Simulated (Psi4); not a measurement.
# BP86/cc-pVDZ (sweep point 4) run of C2H3N (isocyanomethane)

What is the vertical ionisation energy of C2H3N (isocyanomethane) at BP86/cc-pVDZ (sweep point 4)? 

Program for the calculation: Psi4 1.11.

4 further runs of the same task are left out: 4 set aside as unsound or not needed.

## Step 1: The molecule

C2H3N: 6 atoms, total charge 0, spin state singlet. SMILES: `[C-]#[N+]C`. Geometry: relaxed at GFN2-xTB.

Bond lengths: C1–N2 1.161 Å, N2–C3 1.396 Å, C3–H4 1.091 Å, C3–H5 1.091 Å, C3–H6 1.091 Å. Angles: C1–N2–C3 179.8°, N2–C3–H4 109.4°, N2–C3–H5 109.5°, N2–C3–H6 109.4°, H4–C3–H5 109.5°, H4–C3–H6 109.5°, H5–C3–H6 109.5°.

## Step 2: The energy at BP86/cc-pVDZ (sweep point 4)

input.inp

```
memory 1600 MB

molecule {
  0 1
  C      0.795140    -1.710370     0.877810
  N      0.349100    -0.756470     0.387710
  C     -0.182290     0.392490    -0.201380
  H     -1.130340     0.148150    -0.683830
  H      0.517240     0.775730    -0.946310
  H     -0.348860     1.150470     0.566000
  units angstrom
  symmetry c1
}

set {
  basis                cc-pVDZ
  puream               true
  scf_type             pk
  dft_radial_points    50
  dft_spherical_points 194
}

energy('bp86')
```

On the command line:

```console
$ psi4 -n 1 input.inp input.out
```

input.out:

```text
[...]
  Running in c1 symmetry.
[...]
  Nuclear repulsion =   60.646268190569032
[...]
  Multiplicity = 1
[...]
  Nalpha       = 11
  Nbeta        = 11
[...]
    Number of basis functions: 57
[...]
   @RKS iter   1:  -132.49432823786577   -2.33104e-01   1.12611e-02 DIIS/ADIIS
[...]
   @RKS iter   8:  -132.71604342637215   -5.88581e-07   9.61645e-07 DIIS
[...]
    Orbital Energies [Eh]
    ---------------------
    Doubly Occupied:
       1A    -14.047385     2A     -9.984592     3A     -9.932561
       4A     -0.881866     5A     -0.712793     6A     -0.509166
       7A     -0.436205     8A     -0.436183     9A     -0.300062
      10A     -0.300059    11A     -0.249374
[...]
  @RKS Final Energy:  -132.71604342637215
   => Energetics <=
    Nuclear Repulsion Energy =             60.6462681905690317
    One-Electron Energy =                -297.6351511836267036
    Two-Electron Energy =                 123.0868081249118404
    DFT Exchange-Correlation Energy =     -18.8139685582263212
    Empirical Dispersion Energy =           0.0000000000000000
    VV10 Nonlocal Energy =                  0.0000000000000000
    Total Energy =                       -132.7160434263721527
[...]
 Multipole Moments:
 ------------------------------------------------------------------------------------
     Multipole            Electronic (a.u.)      Nuclear  (a.u.)        Total (a.u.)
 ------------------------------------------------------------------------------------
 L = 1.  Multiply by 2.5417464519 to convert [e a0] to [Debye]
 Dipole X            :          1.0933811           -1.6748115           -0.5814304
 Dipole Y            :         -2.3601949            3.6120606            1.2518657
 Dipole Z            :          1.2105474           -1.8529342           -0.6423868
 Magnitude           :                                                    1.5224617
[...]
```

Wall time 2.1 s (1 thread of Intel Xeon 6975P-C (Granite Rapids), shared host); peak memory 0.32 GiB.

## Step 3: The doublet cation, same level

calc.in

```
memory 1600 MB

molecule geom {
  1 2
  C      0.795140    -1.710370     0.877810
  N      0.349100    -0.756470     0.387710
  C     -0.182290     0.392490    -0.201380
  H     -1.130340     0.148150    -0.683830
  H      0.517240     0.775730    -0.946310
  H     -0.348860     1.150470     0.566000
  units angstrom
  symmetry c1
}

set basis cc-pVDZ
set reference uks
set puream true
set scf_type pk
set dft_radial_points 50
set dft_spherical_points 194
set maxiter 150

e_tot, wfn = energy('bp86', return_wfn=True)
```

On the command line:

```console
$ psi4 calc.in calc.out -n 1
```

calc.out:

```text
[...]
  Running in c1 symmetry.
[...]
  Nuclear repulsion =   60.646268190569032
[...]
  Multiplicity = 2
[...]
  Nalpha       = 11
  Nbeta        = 10
[...]
    Number of basis functions: 57
[...]
   @UKS iter   1:  -132.08862710064054    1.72597e-01   1.16853e-02 ADIIS/DIIS
[...]
   @UKS iter  11:  -132.30666705466490   -4.27914e-09   2.28207e-07 DIIS
[...]
   @S^2 Observed:                7.753806981E-01
[...]
    Orbital Energies [Eh]
    ---------------------
    Alpha Occupied:
       1A    -14.397751     2A    -10.354254     3A    -10.212831
       4A     -1.199123     5A     -0.990089     6A     -0.758796
       7A     -0.693060     8A     -0.693055     9A     -0.685430
      10A     -0.589588    11A     -0.589580
    Alpha Virtual:
      12A     -0.338489    13A     -0.338476    14A     -0.142844
      15A     -0.116529    16A     -0.084846    17A     -0.084787
      18A      0.020457    19A      0.097648    20A      0.128619
      21A      0.128709    22A      0.212927    23A      0.230060
      24A      0.230125    25A      0.360433    26A      0.360508
[...]
  @UKS Final Energy:  -132.30666705466490
   => Energetics <=
    Nuclear Repulsion Energy =             60.6462681905690317
    One-Electron Energy =                -291.0564797779042010
    Two-Electron Energy =                 116.5718713008792520
    DFT Exchange-Correlation Energy =     -18.4683267682089820
    Empirical Dispersion Energy =           0.0000000000000000
    VV10 Nonlocal Energy =                  0.0000000000000000
    Total Energy =                       -132.3066670546648993
[...]
 Multipole Moments:
 ------------------------------------------------------------------------------------
     Multipole            Electronic (a.u.)      Nuclear  (a.u.)        Total (a.u.)
 ------------------------------------------------------------------------------------
 L = 1.  Multiply by 2.5417464519 to convert [e a0] to [Debye]
 Dipole X            :          1.6965519           -1.6748115            0.0217404
 Dipole Y            :         -3.6601263            3.6120606           -0.0480656
 Dipole Z            :          1.8774446           -1.8529342            0.0245104
 Magnitude           :                                                    0.0581697
[...]
```

Run time: 2.7 s. Hardware: 1 thread of Intel Xeon 6975P-C (Granite Rapids), shared host; peak memory 0.34 GiB.

## Step 4: Outcome

At BP86/cc-pVDZ (sweep point 4):

```
                                          quantity          value
                       singlet C2H3N: total energy  -132.71604 Eh
                      singlet C2H3N: dipole moment         3.87 D
                        singlet C2H3N: HOMO energy       -6.79 eV
                        singlet C2H3N: LUMO energy       -0.08 eV
                      singlet C2H3N: HOMO–LUMO gap        6.71 eV
                      doublet cation: total energy  -132.30667 Eh
doublet cation: HOMO energy (highest over α and β)      -15.78 eV
 doublet cation: LUMO energy (lowest over α and β)      -14.75 eV
                              doublet cation: ⟨S²⟩          0.775
vertical ionisation energy (to the doublet cation)      11.140 eV
```

**Reading.** Removing an electron at fixed nuclei costs 11.14 eV (1075 kJ/mol). −ε(HOMO) before ionisation, 6.79 eV, is 4.35 eV below this ionisation energy.
